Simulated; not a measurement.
PBE exchange is replaced step by step with exact exchange (0 % is PBE, 25 % PBE0; no dispersion term), basis def2-SVP. System: C6H12, a cluster cut from cubic diamond. Total charge 0; singlet. Geometry: PBE0-D4/def2-SVP.

Geometry of the singlet:

```xyz
18

C    -0.5692    0.0548   -1.3589
C    -0.8035   -0.6472    1.0530
C     0.9109    1.0862    0.4046
C     0.8036    0.6472   -1.0530
C     0.5692   -0.0547    1.3588
C    -0.9110   -1.0861   -0.4047
H    -0.6138   -0.2921   -2.4043
H    -1.3342    0.8473   -1.2633
H    -1.0152   -1.4943    1.7260
H    -1.5793    0.1131    1.2596
H     1.9208    1.4745    0.6158
H     0.2137    1.9260    0.5813
H     1.5793   -0.1133   -1.2593
H     1.0154    1.4941   -1.7261
H     1.3343   -0.8472    1.2633
H     0.6139    0.2921    2.4043
H    -0.2140   -1.9260   -0.5815
H    -1.9210   -1.4742   -0.6157
```

```
exact exchange (%)  HOMO (eV)  LUMO (eV)  gap (eV)
                10      -7.51       1.23      8.75
                15      -7.79       1.40      9.19
                25      -8.34       1.74     10.09
                40      -9.17       2.25     11.42
```

Fit a straight line to the column «gap (eV)» against the share of exact exchange and predict its value at 0 %.

With x = exact exchange (%) and y = gap (eV): mean x = 22.5, mean y = 9.862; Σ(x − x̄)(y − ȳ) = 46.77, Σ(x − x̄)² = 525; slope b = 0.08909, intercept a = ȳ − b·x̄ = 7.857. The residuals of the fitted rows reach 0.01. At x = 0 the line gives 7.857 + (0.08909 × 0) = 7.86; the run gave 7.86, the same within rounding.

Run times: 5 timed runs behind this (inputs of 18 atoms) needed 1.6 to 2 s of wall time each (median 2 s), on 4 threads of Arm Neoverse V1. For example: PBE0-D4/def2-SVP single point, 2 s. Launch command: `dft run in.yaml --threads 4 --pin off --events-out ev --progress --plain --max-ram 4787MiB`. The hosts were shared with other jobs. The program was a development build.
